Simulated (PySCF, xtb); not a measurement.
C₃H₆O, SMILES O=C(C)C.

GFN2-xTB (xtb) at its own geometry gives an orbital gap of 4.10 eV and a dipole moment of 3.42 D.

Geometry: PBE0-D3(BJ)/def2-SVP.

Problem. What does B3LYP/def2-TZVP run with PySCF give? (Estimate from the structure and the level; the computed values follow.)

Solution. gap 6.36 eV (levels -7.00 and -0.64 eV), dipole 2.98 D.
